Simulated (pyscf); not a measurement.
## Routes from HO–P(OH)–OH (SMILES OP(O)O) + H₂O (SMILES O)

The steps listed break two bonds (row 2) or three (row 1, where the water takes part in the proton transfer) and form two. Each was searched with GFN2-xTB (tblite) first. Structures and frequencies: ωB97X-D3(BJ)/def2-SVP in PySCF. Energies: ωB97M-D3(BJ)/def2-TZVP, eV, from the separated reactants, singlet surface; ΔG‡ with ideal gas, 1 atm, RRHO with modes under 100 cm⁻¹ raised to 100, one conformer, R ln 2 for chiral ones without a mode under 150 cm⁻¹.

```tsv
products	type	ΔE‡	ΔE	ΔG‡ 298 K	ΔG‡ 900 K	ν‡ (cm⁻¹)
O=P–OH + H₂O + H₂O	multi-bond step	0.44	+0.97	–	–	995i
HO–P(OH)–OH + H₂O	four-centre exchange	1.68	0.00	2.19	3.26	524i
```

A dash marks a saddle that lies under its separated products in electronic energy; no ΔG‡ is listed for it. Row 1: On the reactant side the descent ends in a complex of the intact molecules, 0.49 eV under the separated species and 0.96 eV under the saddle at ωB97X-D3(BJ)/def2-TZVP. On the product side the descent ends in a complex, 0.86 eV under the separated species and 0.27 eV under the saddle at ωB97X-D3(BJ)/def2-TZVP. Row 2: On the reactant side the descent ends in a complex (not fully relaxed), 0.31 eV under the separated species and 2.05 eV under the saddle at ωB97X-D3(BJ)/def2-TZVP. On the product side the descent ends in a complex (not fully relaxed), 0.36 eV under the separated species and 2.10 eV under the saddle at ωB97X-D3(BJ)/def2-TZVP. 

Plain bond fissions and candidates not yet searched are not listed, and one of them may be faster. Each barrier is that of the saddle found; lower ones may exist.
